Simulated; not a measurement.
`COC1(F)CO1` + HCl → `FC1(Cl)CO1` + CH₃OH  (substitution at a C–O bond)

Isolated molecules relaxed with PBE0-D4/def2-TZVP; ΔE leaves out vibrations. CCSD(T)/CBS adds triple-zeta CCSD(T) − MP2 to the extrapolated MP2 energy (def2 sets, frozen cores). This one scheme is used for every species. DFT in def2-TZVPP. B3LYP here is the variant with VWN-RPA as its local correlation; programs differ in this. Each species was taken in one conformer, which may not be the lowest.

`COC1(F)CO1`:

```xyz
11

C    -1.431   -0.501   -0.876
O    -0.863    0.231    0.206
C     0.463    0.415    0.101
F     0.779    1.239   -0.928
C     1.337    0.351    1.246
O     1.306   -0.667    0.209
H    -2.483   -0.631   -0.635
H    -1.335    0.052   -1.814
H    -0.951   -1.478   -0.970
H     0.938    0.035    2.205
H     2.240    0.953    1.256
```

HCl:

Z-matrix (Å, degrees):
```
Cl
H 1 1.279
```

`FC1(Cl)CO1`:

```xyz
7

F     1.765   -0.012   -0.152
C     0.504   -0.351    0.140
Cl    0.476   -1.380    1.550
C    -0.591    0.525   -0.212
O    -0.269   -0.706   -0.915
H    -0.374    1.429   -0.771
H    -1.511    0.495    0.361
```

CH₃OH:

Cartesian coordinates in Å:
```
C -0.037 -0.056 0.350
O 0.580 -0.120 -0.915
H 0.616 -0.576 1.051
H -1.015 -0.553 0.363
H -0.163 0.975 0.702
H 0.020 0.331 -1.551
```

| level | ΔE (kJ/mol) | difference from CCSD(T)/CBS |
| --- | --- | --- |
| PBE-D4 | 31.9 | -7.8 |
| r2SCAN-D4 | 39.5 | -0.2 |
| PBE0-D4 | 37.9 | -1.8 |
| B3LYP-D4 | 39.2 | -0.5 |
| ωB97X-V | 42.9 | 3.2 |
| B2PLYP | 39.0 | -0.7 |
| PBE | 30.3 | -9.4 |
| r2SCAN | 38.8 | -0.9 |
| HF/def2-TZVPP | 52.9 | 13.2 |
| MP2/def2-TZVPP | 39.5 | -0.2 |
| CCSD/def2-TZVPP | 46.3 | 6.6 |
| HF/def2-QZVPP | 52.5 | 12.8 |
| MP2/def2-QZVPP | 36.5 | -3.2 |
| SCS-MP2/def2-QZVPP | 37.5 | -2.2 |
| HF/CBS(def2) | 52.4 | 12.7 |
| CCSD/CBS(def2) | 41.5 | 1.8 |
| CCSD(T)/CBS | 39.7 | 0 |

Largest T1 diagnostic among the species: 0.012.

From PBE to PBE0 (25 % exact exchange), in def2-TZVPP and without D4, ΔE moves by +6.1 kJ/mol. In def2-TZVPP, CCSD(T) changes the Hartree–Fock value by −8.4 kJ/mol (the triples alone add −1.8 kJ/mol) and MP2 changes it by −13.5 kJ/mol.

CCSD(T)/CBS has its own doubt, a few kJ/mol and more with outer-core shells, so smaller differences from it don't rank the levels.

Wall times of runs on species here (2 to 11 atoms): PBE-D4/def2-TZVPP single point (4 runs), 0.25 to 2.8 s each on 2 to 4 threads; B3LYP-D4/def2-TZVPP single point (4 runs), 0.25 to 4.7 s each on 2 to 4 threads; wB97X-V/def2-TZVPP single point (4 runs), 0.6 to 8.5 s each on 2 to 4 threads; PBE0-D4/def2-TZVP relaxation (4 runs), 0.65 to 35 s each on 2 to 4 threads; PBE0-D4/def2-TZVP vibrational analysis (3 runs), 1.5 s to 2 min each on 2 threads; CCSD(T)/def2-TZVPP single point (4 runs), 0.25 s to 4.1 min each on 2 to 4 threads. They ran on Arm Neoverse V1 or Arm Neoverse V2 (where recorded). Some hosts were shared, and the program was a development build.
